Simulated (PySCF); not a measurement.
# quartet PO at 6 levels

We compute a comparison of 6 runs (UB3LYP/cc-pVTZ, UM06-2X/cc-pVTZ, UM06-L/cc-pVTZ, UPBE/cc-pVTZ, USVWN5/cc-pVTZ, UTPSS/cc-pVTZ) of quartet PO. 

The calculation is run with PySCF 2.14.0.

2 further runs of the same task are left out: 2 set aside as unsound or not needed. Runs told in other sessions of the task aren't counted.

### Step 1. The structure to begin with

PO has 2 atoms, charge 0, and is taken as a quartet. As SMILES of the parent species, `O=[P]`. Geometry: relaxed at GFN2-xTB. That shape belongs to the parent species and isn't relaxed for this state.

Bond lengths: O1–P2 1.455 Å.

### Step 2. A single-point energy at UB3LYP/cc-pVTZ (run 1)

run.py

```python
from pyscf import gto, dft

mol = gto.M(
    atom='''
O      0.000000     0.000000     0.000000
P      0.000000     0.000000     2.749722
''',
    unit='bohr',
    basis='cc-pvtz',
    max_memory=1860,
    charge=0,
    spin=3,
    verbose=3,
)

calc0 = dft.UKS(mol, xc='b3lyp')
calc0.grids.level = 5
calc0.conv_tol = 1e-10
calc0.kernel()
if not calc0.converged:
    calc0 = calc0.newton().run(calc0.mo_coeff, calc0.mo_occ)

e_final = calc0.e_tot
print('Final energy', e_final)
```

Run with:

```bash
$ OMP_NUM_THREADS=1 python run.py
```

Output:

```text
WARN: HOMO -0.151605529820125 >= LUMO -0.409832278477008

WARN: HOMO -0.117980786046926 >= LUMO -0.191544926535926

WARN: HOMO -0.218532881822501 >= LUMO -0.303655813412787

WARN: HOMO -0.219682807957591 >= LUMO -0.288800731877002

WARN: HOMO -0.217997843799832 >= LUMO -0.286779866014149

WARN: HOMO -0.217561600794451 >= LUMO -0.28607378055869

WARN: HOMO -0.217733734064502 >= LUMO -0.286218652536556

WARN: HOMO -0.217661501440552 >= LUMO -0.286164269856716

WARN: HOMO -0.217661371556362 >= LUMO -0.286185370572278

WARN: HOMO -0.217656586003521 >= LUMO -0.28618350441719

WARN: HOMO -0.217656324235068 >= LUMO -0.286184516886049

WARN: HOMO -0.217655884330322 >= LUMO -0.286184012269867

converged SCF energy = -416.439624283235  <S^2> = 3.7582903  2S+1 = 4.004143
Final energy -416.43962428323493
```

It took 7.5 s on 1 thread of Arm Neoverse V1, shared host; peak memory 0.31 GiB.

### Step 3. A single-point energy at UM06-2X/cc-pVTZ (run 2)

job.py

```python
from pyscf import gto, dft

molecule = gto.M(
    atom='''
O      0.000000     0.000000     0.000000
P      0.000000     0.000000     2.749722
''',
    verbose=3,
    basis='cc-pvtz',
    spin=3,
    unit='bohr',
    max_memory=1860,
)

myscf = dft.UKS(molecule)
myscf.xc = 'm06-2x'
myscf.grids.level = 5
myscf.conv_tol = 1e-10
myscf.kernel()
if not myscf.converged:
    myscf = myscf.newton().run(myscf.mo_coeff, myscf.mo_occ)

energy = myscf.e_tot
print('Final energy', energy)
```

Run with:

```bash
$ OMP_NUM_THREADS=1 python job.py
```

Output:

```text
WARN: HOMO -0.138688283648647 >= LUMO -0.426613701185872

converged SCF energy = -416.372007216244  <S^2> = 3.7628698  2S+1 = 4.0064297
Final energy -416.37200721624384
```

It took 16 s on 1 thread of Arm Neoverse V1, shared host; peak memory 0.34 GiB.

Run 3 isn't shown in full; the table further down has it.

### Step 4. The energy at UPBE/cc-pVTZ (run 4)

run.py

```python
from pyscf import gto, dft

molecule = gto.M(
    atom='O 0.000000 0.000000 0.000000; P 0.000000 0.000000 1.455090',
    spin=3,
    basis='cc-pvtz',
    verbose=4,
    max_memory=1860,
    charge=0,
)

mf = dft.UKS(molecule)
mf.xc = 'pbe'
mf.grids.level = 5
mf.conv_tol = 1e-10
mf.kernel()
if not mf.converged:
    mf = mf.newton().run(mf.mo_coeff, mf.mo_occ)

energy = mf.e_tot
print('E = %.10f Eh' % energy)
```

Run with:

```bash
$ OMP_NUM_THREADS=1 python run.py
```

Output:

```text
PySCF version 2.14.0

[... 60 lines left out ...]
[... the frontier-level lines of each cycle are left out ...]
[... 11 lines left out ...]
[... 11 lines left out ...]
[... 11 lines left out ...]
[... 11 lines left out ...]
[... 1 line left out ...]
cycle= 10 E= -416.19424864967  delta_E= -4.81e-10  |g|= 5.4e-06  |ddm|= 3.23e-05


cycle= 11 E= -416.194248649683  delta_E= -1.27e-11  |g|= 1.04e-06  |ddm|= 4e-06


Extra cycle  E= -416.194248649681  delta_E= 1.82e-12  |g|= 2.36e-06  |ddm|= 1.51e-06
converged SCF energy = -416.194248649681  <S^2> = 3.7548308  2S+1 = 4.0024147
E = -416.1942486497 Eh
```

Wall time 6.9 s (1 thread of Arm Neoverse V1, shared host); peak memory 0.31 GiB.

Run 5 isn't shown in full; the table further down has it.

### Step 5. A single-point energy at UTPSS/cc-pVTZ (run 6)

calc.py

```python
from pyscf import gto, dft

mol = gto.Mole()
mol.atom = '''
O      0.000000     0.000000     0.000000
P      0.000000     0.000000     2.749722
'''
mol.spin = 3
mol.verbose = 4
mol.unit = 'bohr'
mol.max_memory = 1860
mol.basis = 'cc-pvtz'
mol.build()

myscf = dft.UKS(mol)
myscf.xc = 'tpss'
myscf.conv_tol = 1e-10
myscf.grids.level = 5
myscf.kernel()
if not myscf.converged:
    myscf = myscf.newton().run(myscf.mo_coeff, myscf.mo_occ)

e_tot = myscf.e_tot
print('E = %.10f Eh' % e_tot)
```

Run with:

```bash
$ OMP_NUM_THREADS=1 python calc.py
```

Output:

```text
PySCF version 2.14.0

[... 58 lines left out ...]
[... the frontier-level lines of each cycle are left out ...]
[... 11 lines left out ...]
[... 11 lines left out ...]
[... 11 lines left out ...]
[... 11 lines left out ...]
[... 1 line left out ...]
cycle= 10 E= -416.459904052708  delta_E= -6.1e-10  |g|= 5.15e-06  |ddm|= 4.01e-05


cycle= 11 E= -416.459904052721  delta_E= -1.3e-11  |g|= 1.07e-06  |ddm|= 4.19e-06


Extra cycle  E= -416.459904052717  delta_E= 4.15e-12  |g|= 3.38e-06  |ddm|= 2.22e-06
converged SCF energy = -416.459904052717  <S^2> = 3.7566641  2S+1 = 4.0033306
E = -416.4599040527 Eh
```

Run time: 15 s. Hardware: 1 thread of Arm Neoverse V1, shared host; peak memory 0.34 GiB.

### Step 6. Overview of the runs

| run | level | energy (Eh) | dipole moment (D) | HOMO energy (eV) | ⟨S²⟩ | wall time |
| --- | --- | --- | --- | --- | --- | --- |
| 1 | UB3LYP/cc-pVTZ | -416.439624 | 1.43 | -5.92 | 3.758 | 7.5 s |
| 2 | UM06-2X/cc-pVTZ | -416.372007 | 2.00 | -7.35 | 3.763 | 16 s |
| 3 | UM06-L/cc-pVTZ | -416.404660 | 1.38 | -5.09 | 3.761 | 16 s |
| 4 | UPBE/cc-pVTZ | -416.194249 | 1.36 | -4.94 | 3.755 | 6.9 s |
| 5 | USVWN5/cc-pVTZ | -414.635054 | 1.37 | -4.97 | 3.753 | 4.8 s |
| 6 | UTPSS/cc-pVTZ | -416.459904 | 1.43 | -5.09 | 3.757 | 15 s |

### Step 7. Outcome

```
                                 quantity          value
                      run 6: total energy  -416.45990 Eh
                     run 6: dipole moment         1.43 D
run 6: HOMO energy (highest over α and β)       -5.09 eV
                              run 6: ⟨S²⟩          3.757
```

In words: The dipole moment (its size) runs from 1.36 D (UPBE/cc-pVTZ) to 2.00 D (UM06-2X/cc-pVTZ). Totals of different functionals can't be ranked against each other. All runs together took 66 s, the longest 16 s.
